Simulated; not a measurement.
Computed with an electronic-structure code on PBE0-D4/def2-TZVP structures; ΔE is electronic, products minus reactants. CBS: MP2 limit from def2 TZ/QZ plus the TZ coupled-cluster correction, frozen cores. This one scheme is used for every species. DFT in def2-TZVPP. B3LYP here is the variant with VWN-RPA as its local correlation; programs differ in this. One conformer a species, not always the lowest.

Consider the formal hydrolysis of a C–C bond: `NC(O)(F)C=S` + H₂O → `NC(O)(O)F` + `C=S`.

`NC(O)(F)C=S`:

```xyz
10

N    -1.312    0.338   -0.277
C     0.081    0.259   -0.107
O     0.439    1.215    0.824
F     0.781    0.520   -1.276
C     0.451   -1.126    0.402
S     1.388   -2.200   -0.321
H    -1.621   -0.246   -1.041
H    -1.597    1.298   -0.424
H     1.401    1.256    0.848
H    -0.009   -1.315    1.373
```

H₂O:

Z-matrix (Å, degrees):
```
O
H 1 0.960
H 1 0.960 2 105.1
```

`NC(O)(O)F`:

Cartesian coordinates in Å:
```
N 0.158 -0.422 -1.119
C -0.028 -0.073 0.241
O -1.223 0.552 0.476
O 0.981 0.734 0.703
F -0.007 -1.262 0.949
H 0.027 0.398 -1.699
H -0.511 -1.130 -1.391
H -1.210 0.890 1.379
H 1.813 0.314 0.461
```

`C=S`:

```xyz
4

C     0.023    0.079    0.072
S    -0.318   -1.075   -0.982
H    -0.665    0.359    0.870
H     0.960    0.637    0.040
```

| level | ΔE (kcal/mol) | difference from CCSD(T)/CBS |
| --- | --- | --- |
| PBE-D4 | -0.2 | -0.1 |
| r2SCAN-D4 | -1.7 | -1.6 |
| PBE0-D4 | -1.3 | -1.2 |
| B3LYP-D4 | -1.2 | -1.1 |
| ωB97X-V | -2.6 | -2.5 |
| ωB97M-V | -2.2 | -2.1 |
| B2PLYP | -2.0 | -1.9 |
| PBE | -1.4 | -1.3 |
| PBE0 | -2.4 | -2.3 |
| HF/def2-TZVPP | -7.1 | -7.0 |
| MP2/def2-TZVPP | 0.5 | 0.6 |
| SCS-MP2/def2-TZVPP | -0.9 | -0.8 |
| CCSD(T)/def2-TZVPP | -1.7 | -1.6 |
| MP2/def2-QZVPP | 1.5 | 1.6 |
| SCS-MP2/def2-QZVPP | 0.0 | 0.1 |
| HF/CBS(def2) | -6.9 | -6.8 |
| CCSD(T)/CBS | -0.1 | 0 |

Largest T1 diagnostic among the species: 0.016.

The D4 term adds +1.9 kcal/mol with B3LYP and +1.1 kcal/mol with PBE0; it sums over pairs of atoms, weighted by their polarisabilities, and B3LYP, whose exchange is more repulsive, gets the larger term. From PBE to PBE0 (25 % exact exchange), in def2-TZVPP and without D4, ΔE moves by −1.1 kcal/mol. In def2-TZVPP, CCSD(T) changes the Hartree–Fock value by +5.4 kcal/mol (the triples alone add +0.8 kcal/mol) and MP2 changes it by +7.6 kcal/mol.

CCSD(T)/CBS has its own doubt, a few kJ/mol and more with outer-core shells, so smaller differences from it don't rank the levels.

Wall-clock times of runs on species here (3 to 10 atoms): PBE-D4/def2-TZVPP single point (4 runs), 0.25 to 2.7 s each on 2 to 4 threads; B3LYP-D4/def2-TZVPP single point (4 runs), 0.25 to 4.8 s each on 2 to 4 threads; r2SCAN-D4/def2-TZVPP single point (4 runs), 0.45 to 5.5 s each on 2 to 4 threads; CCSD(T)/def2-QZVPP single point (2 runs), 1.4 to 19 s each on 2 threads; PBE0-D4/def2-TZVP relaxation (4 runs), 0.8 to 56 s each on 2 to 4 threads; CCSD(T)/def2-TZVPP single point (4 runs), 0.3 s to 4.3 min each on 2 to 4 threads. They ran on AMD EPYC 7B13 or Arm Neoverse V1 (where recorded). Some hosts were shared with other jobs. The program was a development build.
